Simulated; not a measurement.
Molecular dynamics of F2H2Si

input.yaml

```yaml
crystal:
  periodic: [false, false, false]
  atoms:
    - { symbol: Si, position_ang: [0.008912, 0.014946, -0.011885] }
    - { symbol: F, position_ang: [-0.00076, -0.001498, 1.588877] }
    - { symbol: H, position_ang: [1.410756, -0.028903, -0.480482] }
    - { symbol: H, position_ang: [-0.729912, 1.207002, -0.480724] }
    - { symbol: F, position_ang: [-0.748796, -1.297547, -0.527687] }
basis:
  gaussian: { orbitals: "6-31G*" }
hamiltonian:
  xc: b3lyp
  dispersion: d4
md:
  timestep: 0.5
  n_steps: 166
  ensemble: nvt_langevin
  temperature: 1000.0
  initial_velocities: maxwell_boltzmann
  seed: 930484
  friction: 0.001
```

Launched with:

```bash
$ dft run input.yaml --threads 1 --pin off --max-ram 2048MiB --backend cpu --events-out ev --progress --plain --runs-dir out
```

It starts from a relaxed structure.

Output, in part (step lines, the closing report, with atoms numbered from 0):

```
md step     0: t =     0.00 fs  T =   800.0 K  F+E_penalty+E_count = -13346.99832766 eV  E_kin = 0.517040 eV  (24 SCF iters)
[... lines left out ...]
Total energy: -13346.87922327 eV, -490.4887646155 hartree
Atom 0 at    -0.175321    -0.162613    -0.133273 Å, force     0.085694    -0.835636     1.124046 eV/Å
Atom 1 at     0.871987     0.041891     1.108715 Å, force    -0.750820    -0.156286    -0.953700 eV/Å
Atom 2 at     0.646961    -0.547660    -1.350975 Å, force    -0.525986    -0.027460     0.575215 eV/Å
Atom 3 at    -0.994416     1.033610    -0.305763 Å, force     0.041551     0.446081    -0.163978 eV/Å
Atom 4 at    -1.280446    -1.279475     0.345510 Å, force     1.149561     0.573301    -0.581583 eV/Å
Dipole moment:     0.028605     0.149251    -0.327597 e Å
```

The steps, from the saved trajectory:

```
time (fs)  T (K)  potential energy less start (eV)
      0.0    800                             0.000
      2.5    725                             0.044
      5.0    665                             0.083
      7.5    629                             0.121
     10.0    574                             0.173
     12.5    635                             0.153
     15.0    739                             0.105
     17.5    817                             0.075
     20.0    869                             0.025
     22.5    859                             0.021
     25.0    729                             0.069
     27.5    681                             0.099
     30.0    592                             0.126
     32.5    585                             0.129
     35.0    640                             0.092
     37.5    678                             0.066
     40.0    681                             0.063
     42.5    643                             0.080
     45.0    570                             0.118
     47.5    515                             0.145
     50.0    503                             0.146
     52.5    531                             0.141
     55.0    549                             0.115
     57.5    621                             0.084
     60.0    656                             0.073
     62.5    676                             0.072
     65.0    655                             0.077
     67.5    641                             0.095
     70.0    621                             0.103
     72.5    651                             0.083
     75.0    748                             0.065
     77.5    765                             0.066
     80.0    768                             0.073
     82.5    720                             0.109
```

The run went to its last step. The mean temperature of the second half is 36 % below the set value. A run of 0.083 ps of so small a system gives no equilibrium averages.

The same pairs are bonded in the first frame and the last. Pairs count as bonded within 1.25 times the sum of covalent radii (0.12 Å more for H–H).

Last frame:

```xyz
5
Properties=species:S:1:pos:R:3
Si -0.175 -0.163 -0.133
F 0.872 0.042 1.109
H 0.647 -0.548 -1.351
H -0.994 1.034 -0.306
F -1.280 -1.280 0.345
```

The run took 3.2 min on 1 thread of AMD EPYC 7B13 (Zen 3), on a shared host, peak memory 0.11 GiB.
